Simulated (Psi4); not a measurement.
Li, doublet (a state made from the parent by changing its charge; the spin is typed, not shown lowest).

Here is a job for Psi4.
```
memory 2 GB

molecule mol {
0 2
  Li    0.000000    0.000000    0.000000
}

set basis aug-cc-pvdz
set reference uks

energy('tpss')
print_variables()
```

### Question
What does this run give for the total energy, <S^2>?

### Answer

| Property | Value |
|---|---|
| total energy | -7.488096 Ha |
| <S^2> | 0.750 |

These values belong to the state on which the SCF converged, which isn't shown to be the lowest.
